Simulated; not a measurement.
## Loss of H2: C4H10O → C4H8O + H2

Species: C4H10O (1-butanol) `CCCCO`, singlet; C4H8O `C=CCCO`, singlet; H2, singlet. 

Shapes, held fixed at every level: PBE0-D4/def2-TZVP. Flexible molecules stand in one conformer, not always the lowest. Programs: an electronic-structure code. Electronic energies: no zero-point or thermal term.

Problem. Estimate ΔE of this reaction.

Solution. The highest level, CCSD(T)/CBS estimate, gives ΔE = +154.9 kJ/mol; the levels span +152.8 to +170.1. The column of differences is taken from that level and isn't an error. No measured value is set beside it here. The CBS estimate extrapolates MP2 from def2-TZVPP and def2-QZVPP and adds CCSD(T) − MP2 in the triple-zeta set or, for some species, extrapolates the CCSD(T) correlation energy itself, cores frozen; for H2 it overshoots the exact energy by about 1 mEh.

| level | kind | ΔE (kJ/mol) | less CCSD(T)/CBS estimate |
| --- | --- | --- | --- |
| PBE-D4/def2-TZVPP | GGA | +156.2 | +1.3 |
| r2SCAN-D4/def2-TZVPP | meta-GGA | +159.4 | +4.5 |
| PBE0-D4/def2-TZVPP | global hybrid | +170.1 | +15.2 |
| wB97M-V/def2-TZVPP | range-separated hybrid | +158.7 | +3.8 |
| wB97X-V/def2-TZVPP | range-separated hybrid | +167.6 | +12.7 |
| B2PLYP/def2-TZVPP | double hybrid | +152.8 | -2.1 |
| CCSD(T)/def2-TZVPP | coupled cluster or CI | +154.9 | 0.0 |
| CCSD(T)/CBS estimate | coupled cluster or CI | +154.9 | 0.0 |

Time and hardware: 23 of the runs behind this (inputs of 2 to 15 atoms) took 0.05 s to 16 min of wall time each (median 3.4 s), on 2 to 4 threads of Arm Neoverse V1 (where recorded). For example: PBE0-D4/def2-TZVPP single point (3 runs), 0.05 to 3.4 s each; CCSD(T)/def2-TZVPP single point (3 runs), 0.1 s to 16 min each. This isn't a like-for-like benchmark. Some hosts were shared, so the times are rough. The program was a development build.
